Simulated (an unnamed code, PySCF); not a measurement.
This PySCF input computes a B3LYP/def2-TZVPD energy:

```python
from pyscf import gto, scf, dft

mol = gto.M(
    atom='''
    F    -0.02225252    1.11779558   -0.29098290
    O     0.18529947   -0.00260891    0.50398691
    F    -0.07464433   -1.11750055   -0.28329124
    H    -0.61032413    0.01821598    1.13657204
    ''',
    basis='def2-tzvpd',
    charge=1,
    spin=0,
    verbose=4,
)

mf = dft.RKS(mol, xc='b3lyp').density_fit(auxbasis='def2-universal-jkfit')
mf.grids.level = 3
mf.conv_tol = 1e-9
mf.max_cycle = 100
mf.max_memory = 1500
mf.kernel()
if not mf.converged:
    mf = mf.newton()
    mf.kernel(mf.make_rdm1())
mf.analyze()
```

Question: Write an input for the same energy in the unnamed code and say what it gives.

Answer: 
Unnamed-code input:
```yaml
crystal:
  periodic: [false, false, false]
  atoms:
    - {symbol: F, position_ang: [-0.02225252, 1.11779558, -0.29098290]}
    - {symbol: O, position_ang: [0.18529947, -0.00260891, 0.50398691]}
    - {symbol: F, position_ang: [-0.07464433, -1.11750055, -0.28329124]}
    - {symbol: H, position_ang: [-0.61032413, 0.01821598, 1.13657204]}
basis:
  gaussian:
    orbitals: def2-TZVPD
hamiltonian:
  xc: {name: B3LYP}
total_charge: 1
output: {forces: true}
```
It gives -274.96569 Eh, and PySCF -274.96574 Eh, a difference of 0.05 mEh, from the treatment of integrals and grids.

It need not be the lowest isomer of its formula.
